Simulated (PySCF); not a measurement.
Numbering as in the mapped SMILES `[CH:1]#[C:2][CH2:3][CH2:4][CH3:5]` (H(Xn): hydrogen on atom n).

GIAO shifts from PySCF 2.14.0 with density-fitted response routines on PBE0-D3(BJ)/def2-TZVP geometries (one conformer, non-relativistic, equivalent nuclei averaged), against TMS at the same level and in the same medium; PCM means IEF-PCM chloroform.

Measured (solution, not stated per compound (mostly CDCl3 or CCl4); Pretsch, Buehlmann, Badertscher, Structure Determination of Organic Compounds, 4th ed. (2009)): C2 84.0, C1 68.7, C3 20.6, C4 22.2, C5 13.4, H(C3) 2.10, H(C4) 1.50, H(C5) 0.97 ppm.

**Question.** Which unscaled values do B97-2/pcSseg-2, gas; WP04/pcSseg-2, PCM; wB97X-D/pcSseg-2, PCM give, and how close are they?

**Answer.** 
| atoms | measured | B97-2/pcSseg-2, gas | WP04/pcSseg-2, PCM | wB97X-D/pcSseg-2, PCM |
| --- | --- | --- | --- | --- |
| C2 | 84.0 | 88.8 | 86.6 | 95.4 |
| C1 | 68.7 | 71.7 | 68.0 | 75.6 |
| C3 | 20.6 | 24.8 | 25.8 | 23.7 |
| C4 | 22.2 | 28.8 | 30.9 | 28.6 |
| C5 | 13.4 | 17.2 | 18.3 | 16.9 |
| H(C3) | 2.10 | 2.11 | 2.17 | 2.11 |
| H(C4) | 1.50 | 1.62 | 1.59 | 1.58 |
| H(C5) | 0.97 | 0.94 | 0.94 | 0.94 |

Mean absolute error for ¹³C: B97-2/pcSseg-2, gas 4.5, WP04/pcSseg-2, PCM 4.4, wB97X-D/pcSseg-2, PCM 6.3 ppm.

Mean absolute error for ¹H: B97-2/pcSseg-2, gas 0.05, WP04/pcSseg-2, PCM 0.06, wB97X-D/pcSseg-2, PCM 0.04 ppm.

Wall times with 13 atoms in the input: WP04/pcSseg-2 NMR shielding, 58 s; B97-2/pcSseg-2 NMR shielding, 70 s; wB97X-D/pcSseg-2 NMR shielding, 82 s. They ran on 2 threads of Intel Xeon at 2.5 GHz. This isn't a like-for-like benchmark. The hosts were shared with other jobs, which can slow a run.
